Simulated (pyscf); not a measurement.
H₃C–In(OH)–OH + hydrogen (H₂) → H₃C–InH–OH + water (H₂O), a four-centre exchange (singlet surface; In–O, H–H broken, H–In, H–O formed). Optimised with ωB97X-D3(BJ)/def2-SVP in PySCF. Energies in eV from the separated reactants.

Small-basis levels: PySCF, no dispersion term, spherical d functions. AM1 to PM7: differences of heats of formation from MOPAC, which are fitted to 298 K values and so differ in kind from electronic energies by zero-point and thermal terms. GFN2-xTB: tblite. Cost: rough CPU time at the saddle relative to B3LYP/6-31G*+LANL2DZ, from one job on a shared machine.

```json
[
 {"level": "HF/6-31G*+LANL2DZ", "barrier": "1.33", "reaction energy": "+0.39", "cost": "0.1"},
 {"level": "SVWN5/6-31G*+LANL2DZ", "barrier": "0.30", "reaction energy": "+0.64", "cost": "0.8"},
 {"level": "BP86/6-31G*+LANL2DZ", "barrier": "0.77", "reaction energy": "+0.71", "cost": "1"},
 {"level": "PBE/6-31G*+LANL2DZ", "barrier": "0.72", "reaction energy": "+0.71", "cost": "1"},
 {"level": "B3LYP/LANL2DZ", "barrier": "0.88", "reaction energy": "+0.84", "cost": "0.7"},
 {"level": "B3LYP/6-31G*+LANL2DZ", "barrier": "0.91", "reaction energy": "+0.70", "cost": "1"},
 {"level": "B3LYP/6-311+G**+LANL2DZ", "barrier": "0.86", "reaction energy": "+0.38", "cost": "1"},
 {"level": "B3LYP/def2-SVP", "barrier": "0.66", "reaction energy": "+0.16", "cost": "1"},
 {"level": "GFN2-xTB", "barrier": "0.72", "reaction energy": "+0.13", "cost": "–"},
 {"level": "AM1", "barrier": "0.72", "reaction energy": "-1.42", "cost": "–"},
 {"level": "PM6", "barrier": "1.62", "reaction energy": "+1.79", "cost": "–"},
 {"level": "PM7", "barrier": "1.73", "reaction energy": "+1.48", "cost": "–"},
 {"level": "ωB97M-D3(BJ)/def2-TZVP", "barrier": "0.81", "reaction energy": "+0.12", "cost": "–"}
]
```

Against the last row the barrier runs from -0.50 (SVWN5/6-31G*+LANL2DZ) to +0.92 eV (PM7). At SVWN5/6-31G*+LANL2DZ, PM6 this geometry lies under one side, so the entry may be no barrier of that level: it is a single point on another level's saddle. ωB97M-D3(BJ)/def2-TZVP has limits of its own. On the product side the descent ends in an adduct with a In–O contact (not fully relaxed), 0.76 eV under the separated species and 1.36 eV under the saddle at ωB97X-D3(BJ)/def2-TZVP. What is counted as broken (In–O) persists as a longer contact in the product adduct; parting that adduct is a step of its own. At the saddle there is also a short H–In contact that neither side keeps. This is the saddle that the search found; another between the same sides may lie lower. In the def2 sets elements past Kr carry core potentials, without spin-orbit coupling.
